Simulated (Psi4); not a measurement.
**C4H8 (methylcyclopropane) at BHLYP/def2-SVP**

What is the vertical ionisation energy of C4H8 (methylcyclopropane) at BHLYP/def2-SVP? 

The calculation is run with Psi4 1.11.

4 further runs of the same task are left out: 4 set aside as unsound or not needed.

## (1) The system as given

The species is C4H8 (12 atoms), meant as a singlet with charge 0. SMILES: `CC1CC1`. The coordinates come from a PBE0-D4/def2-TZVP relaxation.

Bond lengths: C1–C2 1.501 Å, C2–C3 1.497 Å, C2–C4 1.497 Å, C3–C4 1.501 Å, C1–H5 1.094 Å, C1–H6 1.094 Å, C1–H7 1.094 Å, C2–H8 1.086 Å, C3–H9 1.083 Å, C3–H10 1.084 Å, C4–H11 1.084 Å, C4–H12 1.083 Å. Some angles: C1–C2–C3 120.0°, C1–C2–C4 120.1°, C3–C2–C4 60.2°, C2–C3–C4 59.9°, C2–C4–C3 59.9°, C1–C2–H8 114.8°, C3–C2–H8 115.5°, C4–C2–H8 115.5°, C2–C1–H5 111.4°, C2–C1–H6 111.4°.

## (2) Energy and gradient at BHLYP/def2-SVP

The input, calc.py:

```python
import psi4

psi4.set_memory('1600 MB')
psi4.set_num_threads(1)
psi4.set_output_file('psi4.out', False)

m = psi4.geometry("""
C     -0.930100     1.036200    -0.440400
C     -0.402900    -0.134500     0.337700
C      1.045700    -0.195600     0.710600
C      0.495500    -1.131900    -0.325100
H     -1.829400     0.769600    -1.002800
H     -1.181000     1.872900     0.217600
H     -0.184100     1.390700    -1.157200
H     -1.092100    -0.541300     1.071500
H      1.317400    -0.603500     1.676300
H      1.683100     0.612900     0.371600
H      0.763100    -0.952500    -1.360100
H      0.391900    -2.178100    -0.065700
units angstrom
symmetry c1
""")

psi4.set_options({
    'basis': 'def2-SVP',
    'puream': True,
    'e_convergence': 1e-09,
    'd_convergence': 1e-08,
    'scf_type': 'pk',
    'dft_radial_points': 99,
    'dft_spherical_points': 590,
})

result, w = psi4.gradient("bhhlyp", molecule=m, return_wfn=True)
psi4.oeprop(w, "WIBERG_LOWDIN_INDICES", "MULLIKEN_CHARGES", "MAYER_INDICES", title="BHHLYP")
print('gradient / Eh bohr^-1')
print(result.np.round(6))
print(f'energy = {w.energy():.10f} Eh')
```

On the command line:

```sh
$ python calc.py
```

psi4.out:

```text
[...]
  Running in c1 symmetry.
[...]
  Nuclear repulsion =  124.789240527164395
[...]
  Multiplicity = 1
[...]
  Nalpha       = 16
  Nbeta        = 16
[...]
    Number of basis functions: 96
[...]
   @RKS iter   1:  -156.75103093829637   -8.80471e-02   6.76065e-03 DIIS/ADIIS
[...]
   @RKS iter  10:  -156.99186481560704   -1.13403e-11   5.02111e-09 DIIS
[...]
    Orbital Energies [Eh]
    ---------------------
    Doubly Occupied:
       1A    -10.591803     2A    -10.585523     3A    -10.585221
       4A    -10.581986     5A     -0.968193     6A     -0.804751
       7A     -0.680006     8A     -0.646114     9A     -0.566158
      10A     -0.522996    11A     -0.475366    12A     -0.454586
      13A     -0.423283    14A     -0.412395    15A     -0.344731
      16A     -0.334313
[...]
  @RKS Final Energy:  -156.99186481560704
   => Energetics <=
    Nuclear Repulsion Energy =            124.7892405271643952
    One-Electron Energy =                -456.4008647343592884
    Two-Electron Energy =                 187.4251664993783209
    DFT Exchange-Correlation Energy =     -12.8054071077904705
    Empirical Dispersion Energy =           0.0000000000000000
    VV10 Nonlocal Energy =                  0.0000000000000000
    Total Energy =                       -156.9918648156070446
[...]
 Multipole Moments:
 ------------------------------------------------------------------------------------
     Multipole            Electronic (a.u.)      Nuclear  (a.u.)        Total (a.u.)
 ------------------------------------------------------------------------------------
 L = 1.  Multiply by 2.5417464519 to convert [e a0] to [Debye]
 Dipole X            :          0.3896240           -0.4394498           -0.0498258
 Dipole Y            :         -0.9621351            0.9810767            0.0189416
 Dipole Z            :          0.6629988           -0.6536765            0.0093223
 Magnitude           :                                                    0.0541137
[...]
  -Total Gradient:
     Atom            X                  Y                   Z
    ------   -----------------  -----------------  -----------------
       1        0.000707532286    -0.000717914859     0.000340197733
       2       -0.003050419878     0.001116669387     0.000587830405
       3        0.002569312191     0.001587504552     0.002156206684
       4        0.000068172236    -0.002771303692    -0.002471372888
       5        0.000541739455    -0.000018928796     0.000261753398
       6        0.000278565653    -0.000497560955    -0.000279151430
       7       -0.000001157549    -0.000395381101     0.000360773795
       8        0.001262177039     0.000290528393    -0.000939556903
       9       -0.000618090655     0.000424885290    -0.001723839183
      10       -0.001436742317    -0.001231731930     0.000122493875
      11       -0.000547287753     0.000283717300     0.001746765619
      12        0.000224877538     0.001931014952    -0.000162754190
[...]
  Mulliken Charges: (a.u.)
   Center  Symbol    Alpha    Beta     Spin     Total
       1     C     2.96388  2.96388  0.00000  0.07225
       2     C     3.09766  3.09766  0.00000 -0.19532
       3     C     3.02306  3.02306  0.00000 -0.04613
       4     C     3.02306  3.02306  0.00000 -0.04612
       5     H     0.48884  0.48884  0.00000  0.02231
       6     H     0.48884  0.48884  0.00000  0.02231
       7     H     0.49820  0.49820  0.00000  0.00360
       8     H     0.48587  0.48587  0.00000  0.02826
       9     H     0.48175  0.48175  0.00000  0.03650
      10     H     0.48354  0.48354  0.00000  0.03292
      11     H     0.48353  0.48353  0.00000  0.03293
[...]
```

On the terminal:

```text
gradient / Eh bohr^-1
[[ 7.080e-04 -7.180e-04  3.400e-04]
 [-3.050e-03  1.117e-03  5.880e-04]
 [ 2.569e-03  1.588e-03  2.156e-03]
 [ 6.800e-05 -2.771e-03 -2.471e-03]
 [ 5.420e-04 -1.900e-05  2.620e-04]
 [ 2.790e-04 -4.980e-04 -2.790e-04]
 [-1.000e-06 -3.950e-04  3.610e-04]
 [ 1.262e-03  2.910e-04 -9.400e-04]
 [-6.180e-04  4.250e-04 -1.724e-03]
 [-1.437e-03 -1.232e-03  1.220e-04]
 [-5.470e-04  2.840e-04  1.747e-03]
 [ 2.250e-04  1.931e-03 -1.630e-04]]
energy = -156.9918648156 Eh
```

It took 20 s on 1 thread of Intel Xeon 6975P-C (Granite Rapids), shared host; peak memory 0.82 GiB.

## (3) The doublet cation: a single-point energy at UBHLYP/def2-SVP

The input, calc.dat:

```
memory 1600 MB

molecule molecule1 {
  1 2
  C
  C 1 r2
  C 2 r3 1 a3
  C 2 r4 3 a4 1 d4
  H 1 r5 2 a5 3 d5
  H 1 r6 5 a6 2 d6
  H 1 r7 6 a7 5 d7
  H 2 r8 3 a8 4 d8
  H 3 r9 2 a9 8 d9
  H 3 r10 9 a10 4 d10
  H 4 r11 2 a11 8 d11
  H 4 r12 11 a12 2 d12

  r2 = 1.501305
  r3 = 1.497074
  a3 = 120.04719
  r4 = 1.497075
  a4 = 60.15958
  d4 = 109.58168
  r5 = 1.093668
  a5 = 111.41888
  d5 = 155.10302
  r6 = 1.093609
  a6 = 107.89378
  d6 = -122.61779
  r7 = 1.093613
  a7 = 107.62944
  d7 = 115.88482
  r8 = 1.085792
  a8 = 115.50332
  d8 = 106.03592
  r9 = 1.08295
  a9 = 118.70209
  d9 = -1.73886
  r10 = 1.083915
  a10 = 114.34992
  d10 = -145.26908
  r11 = 1.083983
  a11 = 117.42634
  d11 = 146.19415
  r12 = 1.082846
  a12 = 114.3461
  d12 = 145.95944
  units angstrom
  symmetry c1
}

set {
  basis def2-SVP
  reference uks
  puream true
  e_convergence 1e-09
  d_convergence 1e-08
  scf_type pk
  dft_radial_points 99
  dft_spherical_points 590
  maxiter 200
}

energy_value, wavefunction = energy("bhhlyp", return_wfn=True)
oeprop(wavefunction, "WIBERG_LOWDIN_INDICES", "DIPOLE", "MULLIKEN_CHARGES", title="BHHLYP")
```

On the command line:

```sh
$ psi4 calc.dat calc.out -n 1
```

calc.out:

```text
[...]
  Running in c1 symmetry.
[...]
  Nuclear repulsion =  124.789242487152407
[...]
  Multiplicity = 2
[...]
  Nalpha       = 16
  Nbeta        = 15
[...]
    Number of basis functions: 96
[...]
   @UKS iter   1:  -156.50444826398623    1.58536e-01   4.56213e-03 DIIS/ADIIS
[...]
   @UKS iter  15:  -156.61786197557853   -1.13687e-12   2.91437e-09 DIIS
[...]
   @S^2 Observed:                7.537574757E-01
[...]
    Orbital Energies [Eh]
    ---------------------
    Alpha Occupied:
       1A    -10.904505     2A    -10.864700     3A    -10.864379
       4A    -10.810060     5A     -1.267514     6A     -1.050590
       7A     -0.950946     8A     -0.910283     9A     -0.830529
      10A     -0.782891    11A     -0.724712    12A     -0.689723
      13A     -0.676172    14A     -0.660971    15A     -0.626792
      16A     -0.612663
    Alpha Virtual:
      17A     -0.095756    18A     -0.080339    19A     -0.066049
      20A     -0.047102    21A     -0.037415    22A     -0.017648
      23A     -0.001762    24A      0.001202    25A      0.030434
[...]
  @UKS Final Energy:  -156.61786197557853
   => Energetics <=
    Nuclear Repulsion Energy =            124.7892424871524071
    One-Electron Energy =                -448.1174687690995597
    Two-Electron Energy =                 179.3380938248404846
    DFT Exchange-Correlation Energy =     -12.6277295184718774
    Empirical Dispersion Energy =           0.0000000000000000
    VV10 Nonlocal Energy =                  0.0000000000000000
    Total Energy =                       -156.6178619755785348
[...]
 Multipole Moments:
 ------------------------------------------------------------------------------------
     Multipole            Electronic (a.u.)      Nuclear  (a.u.)        Total (a.u.)
 ------------------------------------------------------------------------------------
 L = 1.  Multiply by 2.5417464519 to convert [e a0] to [Debye]
 Dipole X            :          0.0360389           -0.0018475            0.0341913
 Dipole Y            :          0.0505525           -0.0021762            0.0483763
 Dipole Z            :          1.4235450           -1.2581381            0.1654069
 Magnitude           :                                                    0.1756951
[...]
  Mulliken Charges: (a.u.)
   Center  Symbol    Alpha    Beta     Spin     Total
       1     C     2.97310  2.99576 -0.02266  0.03114
       2     C     3.32417  2.84710  0.47707 -0.17127
       3     C     3.08772  2.89764  0.19008  0.01464
       4     C     3.08781  2.89751  0.19030  0.01468
       5     H     0.46176  0.40202  0.05974  0.13622
       6     H     0.46176  0.40202  0.05975  0.13622
       7     H     0.46044  0.46126 -0.00082  0.07831
       8     H     0.41415  0.43681 -0.02267  0.14904
       9     H     0.43154  0.41097  0.02057  0.15748
      10     H     0.43302  0.41895  0.01406  0.14803
      11     H     0.43300  0.41893  0.01406  0.14807
[...]
```

Run time: 34 s. Hardware: 1 thread of Intel Xeon 6975P-C (Granite Rapids), shared host; peak memory 0.83 GiB.

## (4) Results

At BHLYP/def2-SVP:

| quantity | value |
| --- | --- |
| singlet C4H8: total energy | -156.99186 Eh |
| singlet C4H8: dipole moment | 0.14 D |
| singlet C4H8: HOMO energy | -9.10 eV |
| singlet C4H8: LUMO energy | 2.83 eV |
| singlet C4H8: HOMO–LUMO gap | 11.93 eV |
| singlet C4H8: largest force on an atom | 0.191 eV/Å |
| doublet cation: total energy | -156.61786 Eh |
| doublet cation: HOMO energy (highest over α and β) | -16.23 eV |
| doublet cation: LUMO energy (lowest over α and β) | -11.28 eV |
| doublet cation: ⟨S²⟩ | 0.754 |
| vertical ionisation energy (to the doublet cation) | 10.177 eV |

The vertical ionisation energy comes to 10.18 eV (982 kJ/mol). −ε(HOMO) before ionisation, 9.10 eV, is 1.08 eV below this ionisation energy.
